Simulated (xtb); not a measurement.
# C4H5ClO (methacryloyl chloride): a first try and a second

Wanted: a single-point energy of C4H5ClO (methacryloyl chloride), GFN2-xTB.

The results are computed with xtb 6.7.1.

4 further runs of the same task are left out: 3 that didn't finish, 1 set aside as unsound or not needed.

**1. Starting point**

C4H5ClO: 11 atoms, total charge 0, spin state singlet. As SMILES, `C=C(C)C(=O)Cl`. The shape is that of a GFN2-xTB optimisation. This is one conformer, not always the lowest.

Bond lengths: C1–C2 1.334 Å, C2–C3 1.493 Å, C2–C4 1.472 Å, C4–O5 1.190 Å, C4–Cl6 1.773 Å, C1–H7 1.076 Å, C1–H8 1.077 Å, C3–H9 1.088 Å, C3–H10 1.088 Å, C3–H11 1.086 Å. Some angles: C1–C2–C3 123.6°, C1–C2–C4 116.7°, C3–C2–C4 119.7°, C2–C4–O5 127.4°, C2–C4–Cl6 113.9°, O5–C4–Cl6 118.7°, C2–C1–H7 121.7°, C2–C1–H8 121.0°, C2–C3–H9 110.4°, C2–C3–H10 110.4°.

**2. Try one**

Input file mol.xyz:

```xyz
11

C     -0.48733000    -1.25766000    -0.70949000
C     -0.11397000    -0.11636000    -0.12812000
C      1.01697000    -0.01435000     0.84079000
C     -0.88212000     1.08873000    -0.48090000
O     -1.77953000     1.17156000    -1.25734000
Cl    -0.36589000     2.54720000     0.38418000
H      0.01702000    -2.18708000    -0.50829000
H     -1.31182000    -1.28300000    -1.40169000
H      0.65944000     0.34007000     1.80586000
H      1.76024000     0.69598000     0.48359000
H      1.48699000    -0.98509000     0.97140000
```

Launch:

```
xtb mol.xyz --gfn 2 --iterations 3 | tee mol.out
```

The program printed:

```text
* xtb version 6.7.1
   ID    Z sym.   atoms
    1    6 C      1-4
    2    8 O      5
    3   17 Cl     6
    4    1 H      7-11

           -------------------------------------------------
          |                Calculation Setup                |
           -------------------------------------------------

          program call               : xtb mol.xyz --gfn 2 --iterations 3
          coordinate file            : mol.xyz
          omp threads                :                     1

           -------------------------------------------------
          |                 G F N 2 - x T B                 |
           -------------------------------------------------

[... 2 lines left out ...]
        zeta-weighting                 0.500000
[... 34 lines left out ...]
          :  -> SCF convergence          0.1000000E-05 Eh   :
          :  -> wf. convergence          0.1000000E-03 e    :
[... 10 lines left out ...]
   *** convergence criteria cannot be satisfied within 3 iterations ***
[... 16 lines left out ...]
 SCC (total)                   0 d,  0 h,  0 min,  0.004 sec
 SCC setup                      ...        0 min,  0.000 sec (  2.337%)
 Dispersion                     ...        0 min,  0.000 sec (  1.118%)
 classical contributions        ...        0 min,  0.000 sec (  0.464%)
 integral evaluation            ...        0 min,  0.001 sec ( 28.254%)
 iterations                     ...        0 min,  0.001 sec ( 23.364%)
 molecular gradient             ...        0 min,  0.002 sec ( 42.210%)
 printout                       ...        0 min,  0.000 sec (  2.072%)

########################################################################
[ERROR] Program stopped due to fatal error
-3- Single point calculation terminated
-2- xtb_calculator_singlepoint: Electronic structure method terminated
-1- scf: Self consistent charge iterator did not converge
########################################################################
```

Standard error:

```text
ERROR STOP
Error termination. Backtrace:
abnormal termination of xtb
```

It took 0.066 s on 1 thread of Intel Xeon Platinum 8488C (Sapphire Rapids), shared host.

**3. What went wrong**

No converged result was reached.

The log says `1- scf: Self consistent charge iterator did not converge`. In place of `xtb mol.xyz --gfn 2 --iterations 3 | tee mol.out` the sound input has `xtb mol.xyz --gfn 2 --iterations 250 --scc > mol.out 2> xtb.err`. 

**4. Second attempt**

mol.xyz is that of step 2.

Launch:

```
xtb mol.xyz --gfn 2 --iterations 250 --scc > mol.out 2> xtb.err
```

The program printed:

```text
* xtb version 6.7.1
[...]
          :  # basis functions                  35          :
[...]
          :  # electrons                        34          :
[...]
          :  Hamiltonian                  GFN2-xTB          :
[...]
          :  net charge                          0          :
          :  unpaired electrons                  0          :
[...]
   *** convergence criteria satisfied after 14 iterations ***
[...]
         ::                     SUMMARY                     ::
         :::::::::::::::::::::::::::::::::::::::::::::::::::::
         :: total energy             -19.699854156979 Eh    ::
         :: gradient norm              0.000343766148 Eh/a0 ::
         :: HOMO-LUMO gap              3.472025632922 eV    ::
         ::.................................................::
         :: SCC energy               -19.920466145051 Eh    ::
         :: -> isotropic ES            0.027608781362 Eh    ::
         :: -> anisotropic ES         -0.001281837362 Eh    ::
         :: -> anisotropic XC          0.006562941262 Eh    ::
         :: -> dispersion             -0.007206713933 Eh    ::
         :: repulsion energy           0.220611988072 Eh    ::
         :: add. restraining           0.000000000000 Eh    ::
         :: total charge              -0.000000000000 e     ::
         :::::::::::::::::::::::::::::::::::::::::::::::::::::
[...]
        17        2.0000           -0.4344472             -11.8219 (HOMO)
        18                         -0.3068526              -8.3499 (LUMO)
[...]
     #   Z          covCN         q      C6AA      α(0)
     1   6 C        2.856    -0.070    29.738     8.938
     2   6 C        2.966     0.006    27.876     8.660
     3   6 C        3.759    -0.120    22.851     6.815
     4   6 C        2.742     0.303    21.855     7.655
     5   8 O        0.878    -0.305    19.864     5.976
     6  17 Cl       0.941    -0.168   104.430    15.634
     7   1 H        0.926     0.072     2.067     2.248
     8   1 H        0.926     0.078     1.998     2.210
     9   1 H        0.925     0.072     2.061     2.245
    10   1 H        0.925     0.072     2.069     2.249
    11   1 H        0.925     0.061     2.190     2.314
[...]
molecular dipole:
                 x           y           z       tot (Debye)
 q only:        0.776      -1.153       0.376
   full:        0.779      -0.943       0.441       3.305
molecular quadrupole (traceless):
[...]
          | TOTAL ENERGY              -19.699854156979 Eh   |
          | GRADIENT NORM               0.000343766148 Eh/α |
          | HOMO-LUMO GAP               3.472025632922 eV   |
           -------------------------------------------------
[...]
```

Standard error:

```text
normal termination of xtb
```

Wall time 0.034 s (1 thread of Intel Xeon Platinum 8488C (Sapphire Rapids), shared host).

**5. What came out**

Level: GFN2-xTB.

| quantity | value |
| --- | --- |
| total energy | -19.69985 Eh |
| dipole moment | 3.31 D |
| HOMO energy | -11.82 eV |
| LUMO energy | -8.35 eV |
| HOMO–LUMO gap | 3.47 eV |
| dispersion energy | -18.92 kJ/mol |
| mean polarisability (D4 model) | 64.9 bohr³ |

What this shows: Mulliken charges run from -0.31 on O5 to +0.30 on C4.
